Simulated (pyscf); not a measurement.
Optimised with ωB97X-D3(BJ)/def2-SVP in PySCF.

### Question
For the elementary gas-phase step O=Mo(=O)(OH)–OH + hydrogen (H₂) → O=MoH(=O)–OH + water (H₂O) (singlet surface; Mo–O, H–H broken, H–Mo, H–O formed), what barrier and reaction energy does r²SCAN/def2-TZVP give, measured from the separated reactants?

### Answer
ΔE‡ = 33.2 kcal/mol, ΔE = +23.8 kcal/mol. ωB97M-D3(BJ)/def2-TZVP gives 35.7 kcal/mol and +18.2 kcal/mol. Zero-point energy shifts the barrier by +2.9 kcal/mol. It is a four-centre exchange, with an imaginary mode of 1276i cm⁻¹. On the product side the descent ends in an adduct with a Mo–O contact (not fully relaxed), 9.0 kcal/mol under the separated species and 23.9 kcal/mol under the saddle at ωB97X-D3(BJ)/def2-TZVP. What is counted as broken (Mo–O) persists as a longer contact in the product adduct; parting that adduct is a step of its own. At the saddle there is also a short H–Mo contact that neither side keeps. This is the saddle that the search found; another between the same sides may lie lower. Elements past Kr carry the def2 core potentials, without spin-orbit coupling.
